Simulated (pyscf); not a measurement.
`[CH3][C]=[N][CH3]` [doublet] → `[C-]#[N+][CH3]` + `[CH3]` [doublet], a bond scission (doublet surface; C–C broken, none formed). Structures and frequencies: ωB97X-D3(BJ)/def2-SVP in PySCF. Energies in eV from the reactant's lowest minimum found.

Small-basis levels: PySCF, no dispersion term, spherical d functions. AM1 to PM7: differences of heats of formation from MOPAC, which are fitted to 298 K values and so differ in kind from electronic energies by zero-point and thermal terms. Open shells are spin-unrestricted. 

```
level                   barrier  reaction energy
----------------------  -------  ---------------
PBE/6-31G*                 1.41            +1.47
B3LYP/STO-3G               1.71            +1.87
M06-2X/6-31G*               [?]            +1.12
AM1                        1.49            +1.41
PM3                        1.94            +1.84
PM6                         [?]            +1.35
PM7                        1.16            +1.10
ωB97M-D3(BJ)/def2-TZVP      [?]            +0.95
```

### Question
Complete the blanks.

### Answer

- M06-2X/6-31G*, barrier: 1.28
- PM6, barrier: 1.52
- ωB97M-D3(BJ)/def2-TZVP, barrier: 1.20

Against the last row the barrier runs from -0.04 (PM7) to +0.75 eV (PM3). At PBE/6-31G*, B3LYP/STO-3G this geometry lies under one side, so the entry may be no barrier of that level: it is a single point on another level's saddle. ωB97M-D3(BJ)/def2-TZVP has limits of its own. Cutting the N–CH₃ bond instead gives the more stable products H₃C–C≡N + CH₃• (reaction energy -0.03 eV at ωB97M-D3(BJ)/def2-TZVP, against +0.95 eV here). That scission has a barrier of its own, which was not computed, so these energies alone don't say which exit is faster. H₃C–C•=N–CH₃ lies 0.90 eV over its isomer H₃C–C(CH₃)=N• (electronic energy, ωB97M-D3(BJ)/def2-TZVP). C⁻≡N⁺–CH₃ lies 0.98 eV over its isomer H₃C–C≡N (electronic energy, ωB97M-D3(BJ)/def2-TZVP). One saddle was located; it need not be the lowest between these sides.
